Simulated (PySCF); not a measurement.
Geometries of 2 isomers of C4H5FO, from PySCF 2.14.0, PBE0-D3(BJ)/def2-SVP geometry optimisation, gas phase. One conformer each, no zero-point energy, no frequencies.

Task: Which isomer lies lower at this level?
A.
```xyz
11
angstrom
F     -0.965   -1.263    1.259
C     -0.267   -0.906    0.112
C      1.059   -0.306    0.447
C      0.966    1.015    0.239
O     -0.193    1.435   -0.296
C     -0.948    0.263   -0.598
H     -0.224   -1.810   -0.516
H      1.900   -0.838    0.887
H      1.693    1.804    0.439
H     -0.941    0.126   -1.691
H     -1.982    0.394   -0.251
```
B.
```xyz
11
angstrom
O      1.592   -0.864    0.473
C      0.627   -0.256   -0.328
C     -0.820   -0.751   -0.046
C     -1.177    0.689    0.268
C      0.085    1.086    0.083
F      0.708    2.246    0.176
H      2.429   -0.407    0.335
H      0.888   -0.310   -1.405
H     -0.840   -1.439    0.813
H     -1.335   -1.213   -0.904
H     -2.113    1.190    0.518
```

Result: A. That is `F[C@@H]1C=COC1`, 19.8 kcal/mol below the other.

| SMILES | atoms numbered as above | E (Eh) | relative (kcal/mol) | relative (kJ/mol) | dipole (D) |
| --- | --- | --- | --- | --- | --- |
| F[C@@H]1C=COC1 | [F:1][C@@H:2]1[CH:3]=[CH:4][O:5][CH2:6]1 | -329.86470 | 0.0 | 0.0 | 1.62 |
| O[C@H]1CC=C1F | [OH:1][C@H:2]1[CH2:3][CH:4]=[C:5]1[F:6] | -329.83318 | 19.8 | 82.8 | 0.97 |

As drawn, the higher has a four-membered ring and an O–H bond, which the lower lacks.

Of two timed runs behind this (PBE0-D3(BJ)/def2-SVP geometry optimisation; inputs of 11 atoms), the shorter needed 32 s of wall time and the longer 47 s, on one thread of Arm Neoverse V1 (where recorded). Some hosts were shared, so the times are rough.
